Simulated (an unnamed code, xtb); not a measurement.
**Isomers of C5H12O in order of energy**

9 gas-phase structures of C5H12O, found in a search over its isomers (lower ones may exist). Each was relaxed with GFN2-xTB; where two conformers were screened, the lower at r2SCAN-D4/def2-SVP is listed:

A. `COC(C)(C)C`, a singlet
B. `CC(C)CCO`, a singlet
C. `CC(C)[C@H](C)O`, a singlet
D. `CC[C@H](C)CO`, a singlet
E. `CCC(C)(C)O`, a singlet
F. `CC(C)(C)CO`, a singlet
G. `CCOC(C)C`, a singlet
H. `CCC(O)CC`, a singlet
I. `CCC[C@H](C)O`, a singlet

Q: Which do you expect lowest at r2SCAN-D4/def2-SVP, and how would the others follow?

A: Calculated order at r2SCAN-D4/def2-SVP: E (0.0), C (11.0), I (13.8), F (15.2), H (16.5), D (26.5), B (27.1), G (35.3), A (41.6) kJ/mol. Less than 1 kcal/mol parts C and I; I and F; F and H; D and B, so the order within those pairs means little.

Energies above the lowest of each column, in kJ/mol; the last columns are at B3LYP/6-31G* geometries and were run for some of them only (a dash: not run or not comparable):

```tsv
structure	GFN2-xTB	HF/STO-3G	r2SCAN-D4/def2-SVP	B3LYP/6-31G*	CCSD(T)/def2-SVP + ΔMP2/def2-TZVPP
E	0.0	11.1	0.0	0.0	0.0
C	6.0	19.9	11.0	9.2	11.6
I	5.7	12.9	13.8	6.0	15.0
F	5.4	25.6	15.2	15.9	–
H	15.3	18.9	16.5	–	–
D	18.6	29.9	26.5	–	–
B	15.2	26.6	27.1	–	–
G	17.6	0.0	35.3	–	–
A	14.3	10.6	41.6	–	–
```

CCSD(T)/def2-SVP + ΔMP2/def2-TZVPP puts E lowest of those it was run on; HF/STO-3G picks G. Flexible structures stand in one conformer each, not always the lowest. Frequencies (B3LYP/6-31G*) were run for C, E, I alone. ΔMP2 is the change of the MP2 energy from the smaller to the larger basis.

Over these structures GFN2-xTB departs from r2SCAN-D4/def2-SVP by 6.1 kJ/mol on average once a common shift is removed. The r2SCAN-D4/def2-SVP energy: about 2.4 s on a shared host (unnamed code, xtb 6.7.1 (Pople sets with spherical d functions)).

Hardware for the timed runs behind this: 2 threads of AMD EPYC 7R13 (Zen 3). The machines were shared with other jobs. The unnamed code was a development build.
